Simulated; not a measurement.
Worked example: correlation energy of HC–C–Ga, singlet

Geometry: a PBE0/def2-TZVP stationary point for this spin, not checked as a minimum.

| atom | x (Å) | y (Å) | z (Å) |
| --- | --- | --- | --- |
| C | 0.0000 | 0.0000 | 0.8450 |
| C | 0.0000 | 0.0000 | -0.3707 |
| Ga | 0.0000 | 0.0000 | -2.3868 |
| H | 0.0000 | 0.0000 | 1.9124 |

Basis cc-pVTZ. Only valence electrons are correlated (noble-gas cores and the filled d shells of p-block atoms frozen), which leaves 12 electrons in 101 orbitals. Prefix R: restricted or restricted open-shell reference. No spin–orbit coupling is included, and no scalar relativity.

Full CI isn't at hand for all of this; RCCSDT(Q) serves as the reference, and is uncertain by about the last step of the cluster series.

Runs differ by some tens of microhartree through their thresholds, so steps under 0.03 kcal/mol mean nothing.

```tsv
level	total energy (hartree)
RHF	-1999.565854
RMP2	-1999.913610
RCCSD	-1999.930774
RCCSD(T)	-1999.950680
RCCSDT	-1999.950716
RCCSDT(Q)	-1999.952357
```

**Question.** What is the correlation energy at RCCSDT(Q), and what share of it do RMP2 and RCCSD(T) recover?

**Answer.** E(corr) = -1999.952357 − (-1999.565854) = -0.386503 hartree = -10.517 eV. RMP2: -0.347756 / -0.386503 = 89.97 %. RCCSD(T): -0.384826 / -0.386503 = 99.57 %.

**Question.** By how many kcal/mol does RCCSD(T) miss RCCSDT(Q) (1 hartree = 627.509 kcal/mol), and which steps make up the rest?

**Answer.** -1999.950680 − (-1999.952357) = 0.001677 hartree = 1.05 kcal/mol. Steps: RCCSDT − RCCSD(T) = -0.02, RCCSDT(Q) − RCCSDT = -1.03 kcal/mol. Differences between like states or geometries often cancel part of this.

Run times: 40 timed runs behind this (inputs of 4 atoms) took 0.75 to 73 s of wall time each (median 11 s), on 1 to 2 threads of AMD EPYC 7R13, plus one NVIDIA H100 GPU for 28 of the runs. For example: PBE/cc-pVTZ (3 runs), 1.1 to 12 s each on 1 to 2 threads, plus one NVIDIA H100 GPU for 2 of the runs; CCSDT(Q)/cc-pVTZ (5 runs), 13 to 73 s each on one NVIDIA H100 GPU, with 2 threads. Each time covers all that its run computed. The hosts and some GPUs were shared, and the program was a development build.
